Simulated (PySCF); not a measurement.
# AlO (SMILES [O]=[Al]) at RPA@PBE/STO-3G

Aim: the vertical doublet–quartet gap of AlO at RPA@PBE/STO-3G, from 2 runs. Input form: a Python script.

Program for the calculation: PySCF 2.14.0.

## Step 1: The molecule

The species is AlO (2 atoms), typed as a doublet with charge 0. SMILES: `[O]=[Al]`. The shape is that of a PBE0-D4/def2-TZVP optimisation.

Bond lengths: O1–Al2 1.620 Å.

## Step 2: A single-point energy at RPA@PBE/STO-3G

File start.xyz:

```xyz
2
AlO
O      0.000000     0.000000    -0.024920
Al     0.000000     0.000000     1.594970
```

File run.py:

```python
from pyscf import gto, dft
from pyscf.gw.urpa import URPA

mol = gto.M(
    atom='start.xyz',
    basis='sto-3g',
    spin=1,
    max_memory=1860,
    verbose=4,
)

mf = dft.UKS(mol, xc='pbe')
mf.grids.level = 5
mf.conv_tol = 1e-10
mf.kernel()
if not mf.converged:
    mf = mf.newton().run(mf.mo_coeff, mf.mo_occ)

rpa = URPA(mf, frozen=6)
rpa.kernel()
e_exx = mf.to_hf().energy_tot(mf.make_rdm1())
e_final = e_exx + rpa.e_corr
print('E(%s) = %.9f' % ('PBE', e_final))
```

On the command line:

```sh
$ OMP_NUM_THREADS=1 python run.py
```

Standard output:

```text
PySCF version 2.14.0

[INPUT] num. atoms = 2
[INPUT] num. electrons = 21
[INPUT] charge = 0
[INPUT] spin (= nelec alpha-beta = 2S) = 1
[INPUT] symmetry False subgroup None
[INPUT] Mole.unit = angstrom
[INPUT] Symbol           X                Y                Z      unit          X                Y                Z       unit  Magmom
[INPUT]  1 O      0.000000000000   0.000000000000  -0.024920000000 AA    0.000000000000   0.000000000000  -0.047091975024 Bohr   0.0
[INPUT]  2 Al     0.000000000000   0.000000000000   1.594970000000 AA    0.000000000000   0.000000000000   3.014056476898 Bohr   0.0

nuclear repulsion = 33.9741772192433
number of shells = 8
number of NR pGTOs = 42
number of NR cGTOs = 14
basis = sto-3g
ecp = {}

[... 37 lines left out ...]
WARN: HOMO -0.175477479967078 >= LUMO -0.175477479967077
[... 46 lines left out ...]
converged SCF energy = -313.370374375593  <S^2> = 0.75264365  2S+1 = 2.0026419
[... 1 line left out ...]
******** <class 'pyscf.gw.urpa.URPA'> ********
nocc = (np.int64(5), np.int64(4)), nmo = (8, 8)
frozen orbitals 6
mem_avail = 1672.99  mem_blk = 0.00  auxlen = 110

******** <class 'pyscf.df.df.DF'> ********
auxbasis = auxmol.basis = {'O': 'def2-svp-ri', 'Al': 'def2-svp-ri'}
Lowest orbital energy difference: ( 2.3415e-01,  4.2936e-02)
E(URPA) = -312.680099837927  E_corr = -0.19278212230249  E_hf = -312.487317715625
E(PBE) = -312.915556079
```

It took 1.9 s on 1 thread of Arm Neoverse V2, shared host; peak memory 0.17 GiB.

## Step 3: The quartet, same level

File calc.py:

```python
from pyscf import gto, dft
from pyscf.gw.urpa import URPA

mol = gto.Mole()
mol.atom = [
    ('O', (0.000000, -0.000000, -0.024920)),
    ('Al', (-0.000000, 0.000000, 1.594970)),
]
mol.max_memory = 1860
mol.spin = 3
mol.basis = 'sto-3g'
mol.verbose = 3
mol.build()

myscf = dft.UKS(mol, xc='pbe')
myscf.grids.level = 5
myscf.conv_tol = 1e-10
myscf.kernel()
if not myscf.converged:
    myscf = myscf.newton().run(myscf.mo_coeff, myscf.mo_occ)

rpa = URPA(myscf, frozen=6)
rpa.kernel()
e_exx = myscf.to_hf().energy_tot(myscf.make_rdm1())
e_tot = e_exx + rpa.e_corr
print(f'total energy: {e_tot:.8f} hartree')
```

On the command line:

```sh
$ OMP_NUM_THREADS=1 python calc.py
```

Standard output:

```text
WARN: HOMO 0.0632674906922443 >= LUMO -0.374152077555196

WARN: HOMO 0.159694308730965 >= LUMO 0.0830639602244732

WARN: HOMO 0.161568450062134 >= LUMO 0.0065888453241425

WARN: HOMO 0.164654056676584 >= LUMO -0.0204254587367649

WARN: HOMO 0.165190689650042 >= LUMO -0.0281595387478155

WARN: HOMO 0.165161583596037 >= LUMO -0.0275384962968391

WARN: HOMO 0.165147584513265 >= LUMO -0.0275122697767245

WARN: HOMO 0.165147802952203 >= LUMO -0.0275240602304998

WARN: HOMO 0.165147919361336 >= LUMO -0.0275239123038524

WARN: HOMO 0.165147876740208 >= LUMO -0.0275240437645722

WARN: HOMO 0.165147889859484 >= LUMO -0.0275240815964773

WARN: HOMO 0.165147888417153 >= LUMO -0.0275240506131409

WARN: HOMO 0.165147877227834 >= LUMO -0.0275240451218323

WARN: HOMO 0.165147876554686 >= LUMO -0.0275240456279924

WARN: HOMO 0.165147877157622 >= LUMO -0.0275240635411192

converged SCF energy = -313.169283110923  <S^2> = 3.750835  2S+1 = 4.0004175
E(URPA) = -312.492627655336  E_corr = -0.0954692101988008  E_hf = -312.397158445137
total energy: -312.73114818 hartree
```

It took 2.2 s on 1 thread of Arm Neoverse V2, shared host; peak memory 0.17 GiB.

## Step 4: Outcome

At RPA@PBE/STO-3G, 6 core orbitals frozen:

| quantity | value |
| --- | --- |
| doublet: total energy | -312.91556 Eh |
| doublet: dipole moment (PBE Kohn–Sham density) | 2.40 D |
| doublet: HOMO energy (PBE Kohn–Sham orbitals) (highest over α and β) | -0.81 eV |
| doublet: LUMO energy (PBE Kohn–Sham orbitals) (lowest over α and β) | 0.36 eV |
| doublet: RPA correlation energy (valence) | -192.8 mEh |
| doublet: ⟨S²⟩ | 0.753 |
| quartet: total energy | -312.73115 Eh |
| quartet: dipole moment (PBE Kohn–Sham density) | 1.36 D |
| quartet: RPA correlation energy (valence) | -95.5 mEh |
| quartet: ⟨S²⟩ | 3.751 |
| vertical energy of the quartet above the doublet | 5.018 eV |

What this shows: At this shape the quartet lies 5.02 eV (116 kcal/mol) above the doublet.
